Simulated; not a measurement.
Input for the program: R-wB97X-V/def2-TZVPPD on CH2O (SMILES C=O). Files ending in .json are basis or fitting sets from the Basis Set Exchange.

Input:
```yaml
crystal:
  periodic: [false, false, false]
  atoms:
    - {symbol: C, position_ang: [0.07155211, -0.91969288, 3.50824959]}
    - {symbol: O, position_ang: [0.78391685, -0.62568458, 2.56960712]}
    - {symbol: H, position_ang: [-0.99694182, -0.66841601, 3.50194302]}
    - {symbol: H, position_ang: [0.49998366, -1.44185158, 4.37156252]}
basis:
  gaussian:
    orbitals: def2-TZVPPD.json
hamiltonian:
  xc: {name: wB97X-V}
scf: {lower_state_search: off}
```

Predict the final total energy.

-114.5112 hartree.
